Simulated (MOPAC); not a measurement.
**C2H3Cl3 (1,1,2-trichloroethane): PM6-D3**

Aim: the vertical ionisation energy of C2H3Cl3 (1,1,2-trichloroethane) at PM6-D3, from 2 runs. 

Program for the calculation: MOPAC 23.2.5.

8 further runs of the same task are left out: 8 set aside as unsound or not needed.

### Step 1. The structure to begin with

C2H3Cl3 has 8 atoms, charge 0, and is taken as a singlet. SMILES: `ClCC(Cl)Cl`. Geometry: optimised at PM6-D3. This is one conformer, not always the lowest.

Bond lengths: Cl1–C2 1.783 Å, C2–C3 1.517 Å, C3–Cl4 1.774 Å, C3–Cl5 1.783 Å, C2–H6 1.113 Å, C2–H7 1.112 Å, C3–H8 1.120 Å. Some angles: Cl1–C2–C3 109.5°, C2–C3–Cl4 111.3°, C2–C3–Cl5 108.4°, Cl4–C3–Cl5 106.5°, Cl1–C2–H6 107.5°, Cl1–C2–H7 108.6°, C3–C2–H6 111.6°, C3–C2–H7 112.2°, C2–C3–H8 113.3°, Cl4–C3–H8 108.6°.

### Step 2. Vibrational wavenumbers at PM6-D3

calc.mop

```
PM6-D3 FORCE CHARGE=0 THERMO THREADS=1 AUX(PRECISION=6)
C2H3Cl3

Cl    -1.731515 +1    -1.113206 +1     0.744095 +1
C     -0.760951 +1     0.242915 +1     0.113575 +1
C      0.673143 +1    -0.210896 +1    -0.086390 +1
Cl     1.594803 +1    -0.119095 +1     1.427113 +1
Cl     1.464489 +1     0.906435 +1    -1.228024 +1
H     -1.225242 +1     0.570187 +1    -0.843762 +1
H     -0.836790 +1     1.094495 +1     0.823996 +1
H      0.756239 +1    -1.251251 +1    -0.491866 +1
```

Run with:

```console
$ mopac calc.mop
```

calc.out:

```text
MOPAC v23.2.5
PM6-D3 CALCULATION RESULTS
[...]
           Empirical Formula: C2 H3 Cl3  =     8 atoms
      MOLECULAR POINT GROUP   :   C1
[...]
 DIPOLE           X         Y         Z       TOTAL
 POINT-CHG.    -0.027    -0.881     1.093     1.404
 HYBRID         0.083     0.052    -0.174     0.199
 SUM            0.056    -0.829     0.919     1.239
          GRADIENT NORM =   0.06376
[...]
          ZERO POINT ENERGY      28.031 KCAL/MOL
[...]
 FREQUENCY            59.55         Cl1 -- C 2         +24.5% (703.9%)      0.1%
[...]
 FREQUENCY           202.72         C 2 -- C 3         +22.2% (215.4%)      0.0%
[...]
 FREQUENCY          1288.04         C 2 -- H 6         +46.3% ( 69.0%)      0.5%
[...]
 FREQUENCY          2626.46         C 3 -- H 8         +36.8% ( 62.3%)    100.0%
[...]
 FREQUENCY          2637.15         C 3 -- H 8         +58.4% ( 77.8%)    100.0%
[...]
 FREQUENCY          2703.27         C 2 -- H 7         +54.9% ( 72.9%)     97.1%
[...]
   TEMP. (K)   PARTITION FUNCTION   H.O.F.    ENTHALPY  HEAT CAPACITY ENTROPY
                                   KCAL/MOL   CAL/MOLE    CAL/K/MOL  CAL/K/MOL
 298.00  VIB.     0.1422D+02                  1838.2235    12.4682    11.4438
         ROT.     0.3799D+06                   888.2803     2.9808    28.5117
         INT.     0.5402D+07                  2726.5038    15.4490    39.9555
         TRA.     0.1490D+28                  1480.4672     4.9680    40.5749
         TOT.                      -35.409    4206.9710    20.4170    80.5304
 200.00  VIB.     0.5150D+01                   817.3959     8.3787     7.3441
         ROT.     0.2089D+06                   596.1613     2.9808    27.3230
[...]
           FORCE CONSTANT IN CARTESIAN COORDINATES (Millidynes/A)
    ATOM   CHEMICAL       X               Y               Z
   NUMBER   SYMBOL  FORCE CONSTANT  FORCE CONSTANT  FORCE CONSTANT
      1      Cl        4.038030        0.452218        0.316745
      2       C        5.093219        6.754699        6.083981
      3       C        4.884597        6.503251        4.654753
      4      Cl        0.485190        1.029854        3.486836
      5      Cl        3.571677        0.480032        0.874725
      6       H        1.050927        1.577687        2.741247
      7       H        1.040956        1.672108        2.667928
      8       H        1.642106        1.964446        1.787551
[...]
 * JOB ENDED NORMALLY *
[...]
```

It took 0.5 s on 1 thread of Arm Neoverse N1, shared host.

### Step 3. The doublet cation: a single-point energy at PM6-D3

job.mop

```
PM6-D3 1SCF CHARGE=1 DOUBLET DISP AUX(PRECISION=9) THREADS=1
C2H3Cl3

Cl    -1.731515 1    -1.113206 1     0.744095 1
C     -0.760951 1     0.242915 1     0.113575 1
C      0.673143 1    -0.210896 1    -0.086390 1
Cl     1.594803 1    -0.119095 1     1.427113 1
Cl     1.464489 1     0.906435 1    -1.228024 1
H     -1.225242 1     0.570187 1    -0.843762 1
H     -0.836790 1     1.094495 1     0.823996 1
H      0.756239 1    -1.251251 1    -0.491866 1
```

Run with:

```console
$ mopac job.mop
```

job.out:

```text
MOPAC v23.2.5
PM6-D3 CALCULATION RESULTS
[...]
           Empirical Formula: C2 H3 Cl3  =     8 atoms
      MOLECULAR POINT GROUP   :   C1
[...]
     SCF FIELD WAS ACHIEVED
[...]
                              SUM =        214.99134 KCAL/MOL = FINAL HEAT OF FORMATION
          TOTAL ENERGY            =      -1038.81031 EV
          ELECTRONIC ENERGY       =      -3255.19254 EV
          CORE-CORE REPULSION     =       2216.38223 EV
          COSMO AREA              =        133.52 SQUARE ANGSTROMS
          COSMO VOLUME            =        126.30 CUBIC ANGSTROMS
          IONIZATION POTENTIAL    =         14.935646 EV
          ALPHA SOMO LUMO (EV)    =        -14.940 -6.753
          BETA  SOMO LUMO (EV)    =        -14.936-10.527
          NO. OF ALPHA ELECTRONS  =         16
          NO. OF BETA  ELECTRONS  =         15
          MOLECULAR WEIGHT        =        133.4047         POINT GROUP:  C1
[...]
                             CARTESIAN COORDINATES
   1   Cl       -1.731515000    -1.113206000     0.744095000
   2    C       -0.760951000     0.242915000     0.113575000
   3    C        0.673143000    -0.210896000    -0.086390000
   4   Cl        1.594803000    -0.119095000     1.427113000
   5   Cl        1.464489000     0.906435000    -1.228024000
   6    H       -1.225242000     0.570187000    -0.843762000
   7    H       -0.836790000     1.094495000     0.823996000
   8    H        0.756239000    -1.251251000    -0.491866000
           Empirical Formula: C2 H3 Cl3  =     8 atoms
      MOLECULAR POINT GROUP   :   C1
[...]
              NET ATOMIC CHARGES AND DIPOLE CONTRIBUTIONS
  ATOM NO.   TYPE          CHARGE      No. of ELECS.   s-Pop       p-Pop       d-Pop
    1         Cl           0.688993        6.3110     1.98858     4.31362     0.00881
    2          C          -0.353249        4.3532     1.16516     3.18809
    3          C          -0.063098        4.0631     1.14110     2.92200
    4         Cl          -0.014806        7.0148     1.99293     5.01438     0.00750
    5         Cl           0.003772        6.9962     1.99323     4.99552     0.00748
    6          H           0.268518        0.7315     0.73148
    7          H           0.264723        0.7353     0.73528
    8          H           0.205147        0.7949     0.79485
 DIPOLE           X         Y         Z       TOTAL
 POINT-CHG.    -8.239    -2.726     0.450     8.690
 HYBRID        -0.036     0.122     0.161     0.205
 SUM           -8.275    -2.604     0.610     8.696
[...]
                    (S**2)  =    0.753722
[...]
 * JOB ENDED NORMALLY *
[...]
```

It took 0.16 s on 1 thread of Arm Neoverse N1, shared host.

### Step 4. What came out

At PM6-D3:

```
                                          quantity           value
                  run 2, PM6-D3: heat of formation  -35.4 kcal/mol
         run 2, PM6-D3: lowest harmonic wavenumber         60 cm⁻¹
        run 2, PM6-D3: highest harmonic wavenumber       2703 cm⁻¹
                  run 2, PM6-D3: zero-point energy    117.3 kJ/mol
                      doublet cation: total energy    -38.17557 Eh
        doublet cation: HOMO energy (over α and β)       -14.94 eV
                 doublet cation: dispersion energy   -10.06 kJ/mol
                 doublet cation: heat of formation  215.0 kcal/mol
                              doublet cation: ⟨S²⟩           0.754
vertical ionisation energy (to the doublet cation)       10.858 eV
```

In words: The vertical ionisation energy comes to 10.86 eV (250 kcal/mol). All 18 modes (run 2, PM6-D3) are real, so the shape is a minimum at this level.
